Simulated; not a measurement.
Input file:

```yaml
crystal:
  periodic: [false, false, false]
  atoms:
    - {symbol: Si, position_ang: [-1.621097, 0.028327, 0.000000]}
    - {symbol: H, position_ang: [-2.115969, 1.428035, 0.000001]}
    - {symbol: H, position_ang: [-2.115968, -0.671527, 1.212183]}
    - {symbol: H, position_ang: [-2.115969, -0.671527, -1.212182]}
    - {symbol: H, position_ang: [0.184903, 0.028327, 0.000000]}
    - {symbol: Si, position_ang: [1.677903, 0.028327, 0.000000]}
    - {symbol: H, position_ang: [2.290083, -0.845957, 1.090012]}
    - {symbol: H, position_ang: [2.290083, -0.845957, -1.090013]}
basis:
  gaussian: {orbitals: STO-3G}
magnetization: {spin_polarized: false}
correlation: {method: ccsd, electrons: valence}
accuracy: high
scf: {omitted_lower_state_checks: [cluster_reference]}
output: {forces: true}
```

```sh
$ dft run in.yaml --threads 1 --pin off --events-out ev --progress --plain --max-ram 2393MiB
```

Log:

```
these checks for a lower state are left out or cut short: cluster_reference
418 factors; integrals over basis functions are off by at most 1.1e-8 eV
mean field evaluation 1: about -15632.0859 eV, gradient 1.2e1 eV
mean field evaluation 2: about -15632.0953 eV, gradient 1.2e1 eV
mean field evaluation 4: about -15632.8566 eV, gradient 8.3e-1 eV
mean field evaluation 8: about -15632.8617 eV, gradient 1.0e-5 eV
mean field -15632.86169630 eV, -574.4970710050 hartree, gradient 7.3e-9 eV, S^2 0.000000; 0 other end points of the search recorded, 0 dependent functions left out; unrestricted orbitals would lower it
10 core orbitals not correlated: weight in the atoms' cores, before any rotation towards them, 1.000 or more for the frozen orbitals, at most 0.000 for the correlated occupied ones
reference -15632.86169630 eV, -574.4970710050 hartree; 7, 7 occupied and 7, 7 virtual orbitals, 418 factors
second order -2.66014000 eV of doubles, -0.00000000 eV of singles
cycle   1  -3.44586628 eV  change   -7.9e-1 eV  update   9.9e-2
cycle   2  -4.01322846 eV  change   -5.7e-1 eV  update   5.4e-2
cycle   3  -4.05720898 eV  change   -4.4e-2 eV  update   2.1e-2
cycle   4  -4.06013941 eV  change   -2.9e-3 eV  update   8.9e-3
cycle   5  -4.05956750 eV  change    5.7e-4 eV  update   2.7e-3
cycle   6  -4.05805756 eV  change    1.5e-3 eV  update   9.8e-4
cycle   7  -4.05836203 eV  change   -3.0e-4 eV  update   3.6e-4
cycle   8  -4.05859052 eV  change   -2.3e-4 eV  update   1.3e-4
cycle   9  -4.05847640 eV  change    1.1e-4 eV  update   4.7e-5
cycle  10  -4.05844253 eV  change    3.4e-5 eV  update   1.2e-5
cycle  11  -4.05843936 eV  change    3.2e-6 eV  update   3.5e-6
cycle  12  -4.05844206 eV  change   -2.7e-6 eV  update   8.6e-7
cycle  13  -4.05844343 eV  change   -1.4e-6 eV  update   2.4e-7
cycle  14  -4.05844354 eV  change   -1.1e-7 eV  update   8.3e-8
cycle  15  -4.05844339 eV  change    1.6e-7 eV  update   6.4e-8
cycle  16  -4.05844325 eV  change    1.3e-7 eV  update   4.0e-8
cycle  17  -4.05844112 eV  change    2.1e-6 eV  update   3.9e-7
cycle  18  -4.05844025 eV  change    8.7e-7 eV  update   2.0e-7
cycle  19  -4.05843986 eV  change    4.0e-7 eV  update   1.1e-7
cycle  20  -4.05843961 eV  change    2.4e-7 eV  update   4.9e-8
cycle  21  -4.05843961 eV  change    2.1e-9 eV  update   1.4e-8
cycle  22  -4.05843964 eV  change   -2.6e-8 eV  update   9.1e-9
cycle  23  -4.05843964 eV  change   -7.2e-9 eV  update   2.3e-9
cycle  24  -4.05843964 eV  change    1.8e-9 eV  update  7.0e-10
cycle  25  -4.05843964 eV  change   2.1e-10 eV  update  1.8e-10
the calculation of the forces begins
mean field evaluation 16: about -15632.8617 eV, gradient 7.3e-9 eV
Total energy: -15636.92013595 eV, -574.6462159109 hartree
Atom 0 at    -1.621097     0.028327     0.000000 Å, force    -0.094398    -0.514895     0.000000 eV/Å
Atom 1 at    -2.115969     1.428035     0.000001 Å, force     0.333673    -0.780746    -0.000000 eV/Å
Atom 2 at    -2.115968    -0.671527     1.212183 Å, force     0.195262     0.404260    -0.688194 eV/Å
Atom 3 at    -2.115969    -0.671527    -1.212182 Å, force     0.195262     0.404260     0.688194 eV/Å
Atom 4 at     0.184903     0.028327     0.000000 Å, force    -3.332137     0.177726     0.000000 eV/Å
Atom 5 at     1.677903     0.028327     0.000000 Å, force     4.696797    -0.686290    -0.000000 eV/Å
Atom 6 at     2.290083    -0.845957     1.090012 Å, force    -0.997230     0.497842    -0.485021 eV/Å
Atom 7 at     2.290083    -0.845957    -1.090013 Å, force    -0.997230     0.497842     0.485021 eV/Å
Dipole moment:    -0.134775     0.072825    -0.000000 e Å
Checks for a lower state left out: cluster_reference
```

Forces (eV/Å):
```
Si  -0.094 -0.515  0.000
H    0.334 -0.781  0.000
H    0.195  0.404 -0.688
H    0.195  0.404  0.688
H   -3.332  0.178  0.000
Si   4.697 -0.686  0.000
H   -0.997  0.498 -0.485
H   -0.997  0.498  0.485
```

Ran on 1 thread of AMD EPYC 7R43, shared host: 0.84 s wall, 0.23 GiB peak host memory.
